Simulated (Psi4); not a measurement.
# CH3NS (thioformamide) at PBE/aug-cc-pVDZ

Aim: the vertical ionisation energy of CH3NS (thioformamide) at PBE/aug-cc-pVDZ, from 2 runs. 

The results are computed with Psi4 1.11.

## (1) The system as given

CH3NS has 6 atoms, charge 0, and is taken as a singlet. SMILES: `NC=S`. The shape is that of a PBE0-D4/def2-TZVP optimisation. This is one conformer, not always the lowest.

Bond lengths: N1–C2 1.334 Å, C2–S3 1.630 Å, N1–H4 1.007 Å, N1–H5 1.005 Å, C2–H6 1.092 Å. Angles: N1–C2–S3 126.0°, N1–C2–H6 112.7°, S3–C2–H6 121.3°, C2–N1–H4 119.2°, C2–N1–H5 121.6°, H4–N1–H5 119.2°.

## (2) A single-point energy at PBE/aug-cc-pVDZ

File ch3ns.xyz:

```xyz
6
CH3NS
N     -0.636300    -0.048520    -0.353380
C      0.513110     0.141070     0.297200
S      1.569440    -1.020450     0.735440
H     -0.905950    -0.983900    -0.612500
H     -1.239950     0.718840    -0.591650
H      0.699650     1.192950     0.524900
```

File ch3ns_ase.py:

```python
import numpy as np
from ase.calculators.psi4 import Psi4
from ase.io import read

a = read('ch3ns.xyz')
calc = Psi4(atoms=a, method='pbe', basis='aug-cc-pVDZ', memory='2200MB', num_threads=1, charge=0, multiplicity=1, label='calc')
calc.psi4.set_options({'puream': True, 'e_convergence': 1e-09, 'd_convergence': 1e-08, 'scf_type': 'pk', 'dft_radial_points': 99, 'dft_spherical_points': 590})
a.calc = calc

print(f'energy: {a.get_potential_energy():.6f} eV')
```

On the command line:

```sh
$ python ch3ns_ase.py
```

calc.dat:

```text
[...]
  Running in c1 symmetry.
[...]
  Nuclear repulsion =   95.091829902267335
[...]
  Multiplicity = 1
[...]
  Nalpha       = 16
  Nbeta        = 16
[...]
    Number of basis functions: 100
[...]
   @RKS iter   1:  -492.06725748093498    2.08989e-01   1.01750e-02 DIIS/ADIIS
[...]
   @RKS iter  12:  -492.58492196124416   -1.90994e-11   9.44590e-09 DIIS
[...]
    Orbital Energies [Eh]
    ---------------------
    Doubly Occupied:
       1A    -88.031144     2A    -14.056330     3A     -9.984800
       4A     -7.643363     5A     -5.666132     6A     -5.662575
       7A     -5.656186     8A     -0.887277     9A     -0.692502
      10A     -0.568712    11A     -0.521306    12A     -0.431877
      13A     -0.351793    14A     -0.335168    15A     -0.219840
      16A     -0.188611
[...]
  @RKS Final Energy:  -492.58492196124416
   => Energetics <=
    Nuclear Repulsion Energy =             95.0918299022673352
    One-Electron Energy =                -865.9854009246173518
    Two-Electron Energy =                 317.1407369623914292
    DFT Exchange-Correlation Energy =     -38.8320879012855826
    Empirical Dispersion Energy =           0.0000000000000000
    VV10 Nonlocal Energy =                  0.0000000000000000
    Total Energy =                       -492.5849219612441630
[...]
 Multipole Moments:
 ------------------------------------------------------------------------------------
     Multipole            Electronic (a.u.)      Nuclear  (a.u.)        Total (a.u.)
 ------------------------------------------------------------------------------------
 L = 1.  Multiply by 2.5417464519 to convert [e a0] to [Debye]
 Dipole X            :          2.0912900           -3.4496468           -1.3583568
 Dipole Y            :         -1.4923380            2.2693041            0.7769660
 Dipole Z            :          0.9641194           -1.6134354           -0.6493160
 Magnitude           :                                                    1.6942316
[...]
```

Standard output:

```text
energy: -13403.918461 eV
```

Run time: 23 s. Hardware: 1 thread of AMD EPYC 7R43 (Zen 3), shared host; peak memory 1 GiB.

## (3) The doublet cation

File calc.in:

```
memory 2.2 GB

molecule {
  1 2
  N     -1.20243273    -0.09168951    -0.66779142
  C      0.96963737     0.26658366     0.56162660
  S      2.96581177    -1.92837102     1.38978018
  H     -1.71199738    -1.85930153    -1.15745725
  H     -2.34316591     1.35841073    -1.11805646
  H      1.32214688     2.25434878     0.99191724
  units bohr
  symmetry c1
  no_reorient
  no_com
}

set globals {
  basis aug-cc-pVDZ
  reference uks
  puream true
  e_convergence 1e-09
  d_convergence 1e-08
  scf_type pk
  dft_radial_points 99
  dft_spherical_points 590
  maxiter 100
}

energy_value, wavefunction = energy('pbe', return_wfn=True)
oeprop(wavefunction, 'LOWDIN_CHARGES', 'DIPOLE', 'MULLIKEN_CHARGES', title='PBE')
```

On the command line:

```sh
$ psi4 -i calc.in -o calc.out -n 1
```

calc.out, shortened:

```text
[...]
  Running in c1 symmetry.
[...]
  Nuclear repulsion =   95.091830033037226
[...]
  Multiplicity = 2
[...]
  Nalpha       = 16
  Nbeta        = 15
[...]
    Number of basis functions: 100
[...]
   @UKS iter   1:  -491.74223875960422    5.34008e-01   1.02017e-02 DIIS/ADIIS
[...]
   @UKS iter  14:  -492.26715992211348   -1.42109e-12   5.20410e-09 DIIS
[...]
   @S^2 Observed:                7.546214531E-01
[...]
  @UKS Final Energy:  -492.26715992211348
   => Energetics <=
    Nuclear Repulsion Energy =             95.0918300330372261
    One-Electron Energy =                -857.0937890541451907
    Two-Electron Energy =                 308.2803759131215884
    DFT Exchange-Correlation Energy =     -38.5455768141271378
    Empirical Dispersion Energy =           0.0000000000000000
    VV10 Nonlocal Energy =                  0.0000000000000000
    Total Energy =                       -492.2671599221134784
[...]
 Multipole Moments:
 ------------------------------------------------------------------------------------
     Multipole            Electronic (a.u.)      Nuclear  (a.u.)        Total (a.u.)
 ------------------------------------------------------------------------------------
 L = 1.  Multiply by 2.5417464519 to convert [e a0] to [Debye]
 Dipole X            :        -41.6722273           42.1207670            0.4485397
 Dipole Y            :         27.7769328          -28.1428030           -0.3658701
 Dipole Z            :        -19.4468631           19.6481061            0.2012429
 Magnitude           :                                                    0.6128193
[...]
  Mulliken Charges: (a.u.)
   Center  Symbol    Alpha    Beta     Spin     Total
       1     N     3.39751  3.41550 -0.01798  0.18699
       2     C     2.64264  2.73471 -0.09206  0.62265
       3     S     8.27449  7.22941  1.04508  0.49609
       4     H     0.51673  0.50660  0.01013 -0.02333
       5     H     0.49271  0.48981  0.00290  0.01748
       6     H     0.67592  0.62397  0.05194 -0.29989
   Total alpha = 16.00000, Total beta = 15.00000, Total charge =  1.00000
  Lowdin Charges: (a.u.)
   Center  Symbol    Alpha    Beta     Spin     Total
[...]
```

Wall time 36 s (1 thread of AMD EPYC 7R43 (Zen 3), shared host); peak memory 0.99 GiB.

## (4) Summary of results

At PBE/aug-cc-pVDZ:

| quantity | value |
| --- | --- |
| singlet CH3NS: total energy | -492.58492 Eh |
| singlet CH3NS: dipole moment | 4.31 D |
| singlet CH3NS: HOMO energy | -5.13 eV |
| singlet CH3NS: LUMO energy | -2.01 eV |
| singlet CH3NS: HOMO–LUMO gap | 3.12 eV |
| doublet cation: total energy | -492.26716 Eh |
| doublet cation: HOMO energy (highest over α and β) | -12.94 eV |
| doublet cation: LUMO energy (lowest over α and β) | -12.15 eV |
| doublet cation: ⟨S²⟩ | 0.755 |
| vertical ionisation energy (to the doublet cation) | 8.647 eV |

Removing an electron at fixed nuclei costs 8.65 eV (834 kJ/mol). −ε(HOMO) before ionisation, 5.13 eV, is 3.51 eV below this ionisation energy. Mulliken charges (doublet cation) run from -0.30 on H6 to +0.62 on C2; in a basis this large or diffuse they mean little.
